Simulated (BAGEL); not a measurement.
# ROHF/6-31G(d) (density fitting with cc-pvqz-jkfit, spherical functions) run of SiH (SMILES [SiH])

What is the vertical doublet–quartet gap of SiH at ROHF/6-31G* (density fitting with cc-pvqz-jkfit, spherical functions)? 

Program for the calculation: BAGEL 1.2.2.

### Step 1. The system as given

The species is SiH (2 atoms), meant as a doublet with charge 0. As SMILES, `[SiH]`. Geometry: relaxed at PBE0-D4/def2-TZVP.

Bond lengths: Si1–H2 1.532 Å.

### Step 2. The energy at ROHF/6-31G(d) (density fitting with cc-pvqz-jkfit, spherical functions)

File job.json:

```json
{ "bagel": [

{
  "title": "molecule",
  "basis": "6-31gs.json",
  "df_basis": "cc-pvqz-jkfit",
  "angstrom": true,
  "geometry": [
    { "atom": "Si", "xyz": [    0.000000,    0.000000,   -0.007580 ] },
    { "atom": "H", "xyz": [    0.000000,    0.000000,    1.524140 ] }
  ]
},
{
  "title": "rohf",
  "nopen": 1
},
{
  "title": "print",
  "file": "orbitals.molden",
  "orbitals": true
}

]}
```

The basis set 6-31G* is read from a file made from the Basis Set Exchange's data (not shown).

The run is started by

```sh
$ BAGEL_NUM_THREADS=1 BAGEL job.json > job.out
```

Standard output:

```text
* using 1 threads per process

  ===============================================================
  ===============================================================

  *** Geometry ***

  { "atom" : "Si", "xyz" : [      0.000000,      0.000000,     -0.014324 ] },
  { "atom" : "H", "xyz" : [      0.000000,      0.000000,      2.880207 ] },

  Number of auxiliary basis functions:      199

  Since a DF basis is specified, we compute 2- and 3-index integrals:
    o Being stored without compression. Storage requirement is 0.001 GB

  Number of basis functions:       20
  Number of electrons      :       15

    * METHOD: MOLECULE                             0.02

  *** Open-shell HF ***

  === Nuclear Repulsion ===
     4.8367070675

      * DIIS with orbital gradients will be used.

  === ROHF iteration (6-31gs.json) ===
      0       -289.39251592          0.01728380           0.00
      1       -289.40466340          0.00492365           0.00
      2       -289.40562227          0.00147695           0.00
      3       -289.40576623          0.00013023           0.00
      4       -289.40576843          0.00003067           0.00
      5       -289.40576861          0.00000390           0.00
      6       -289.40576863          0.00000073           0.00
      7       -289.40576863          0.00000006           0.00
      8       -289.40576863          0.00000001           0.00
      9       -289.40576863          0.00000000           0.00
    * SCF iteration converged.

    * S^2 (ROHF) is 0.7500

    * Permanent dipole moment:
           (    0.000000,     0.000000,    -0.160792) a.u.

    * METHOD: ROHF                                 0.04

    * METHOD: PRINT                                0.00

  ===============================================================
```

Wall time 0.22 s (1 thread of Arm Neoverse V2, shared host).

### Step 3. The quartet, same level

File input.json:

```json
{ "bagel": [

{
  "title": "molecule",
  "basis": "6-31gs.json",
  "df_basis": "cc-pvqz-jkfit",
  "angstrom": "true",
  "geometry": [
    { "atom": "Si", "xyz": [    0.000000,    0.000000,   -0.007580 ] },
    { "atom": "H", "xyz": [    0.000000,    0.000000,    1.524140 ] }
  ]
},
{ "title": "rohf", "nopen": 3 },
{ "title": "print", "file": "orbitals.molden", "orbitals": "true" }

]}
```

The basis set 6-31G* is read from a file made from the Basis Set Exchange's data (not shown).

The run is started by

```sh
$ BAGEL_NUM_THREADS=1 BAGEL input.json > input.out
```

Standard output:

```text
* using 1 threads per process

  ===============================================================
  ===============================================================

  *** Geometry ***

  { "atom" : "Si", "xyz" : [      0.000000,      0.000000,     -0.014324 ] },
  { "atom" : "H", "xyz" : [      0.000000,      0.000000,      2.880207 ] },

  Number of auxiliary basis functions:      199

  Since a DF basis is specified, we compute 2- and 3-index integrals:
    o Being stored without compression. Storage requirement is 0.001 GB

  Number of basis functions:       20
  Number of electrons      :       15

    * METHOD: MOLECULE                             0.02

  *** Open-shell HF ***

  === Nuclear Repulsion ===
     4.8367070675

      * DIIS with orbital gradients will be used.

  === ROHF iteration (6-31gs.json) ===
      0       -289.33779611          0.02248643           0.00
      1       -289.36381167          0.00983240           0.00
      2       -289.36881097          0.00678251           0.00
      3       -289.37211234          0.00314068           0.00
      4       -289.37289618          0.00037519           0.00
      5       -289.37302467          0.00007499           0.00
      6       -289.37302221          0.00001870           0.00
      7       -289.37302363          0.00000439           0.00
      8       -289.37302365          0.00000051           0.00
      9       -289.37302371          0.00000020           0.00
     10       -289.37302372          0.00000003           0.00
     11       -289.37302372          0.00000001           0.00
    * SCF iteration converged.

    * S^2 (ROHF) is 3.7500

    * Permanent dipole moment:
           (    0.000000,     0.000000,     0.195554) a.u.

    * METHOD: ROHF                                 0.04

    * METHOD: PRINT                                0.00

  ===============================================================
```

Run time: 0.22 s. Hardware: 1 thread of Arm Neoverse V2, shared host.

### Step 4. Summary of results

At ROHF/6-31G* (density fitting with cc-pvqz-jkfit, spherical functions):

```
                                        quantity          value
                           doublet: total energy  -289.40577 Eh
                          doublet: dipole moment         0.41 D
                                   doublet: ⟨S²⟩          0.750
                           quartet: total energy  -289.37302 Eh
                          quartet: dipole moment         0.50 D
                                   quartet: ⟨S²⟩          3.750
vertical energy of the quartet above the doublet       0.891 eV
```

What this shows: At this shape the quartet lies 0.89 eV (86.0 kJ/mol) above the doublet.
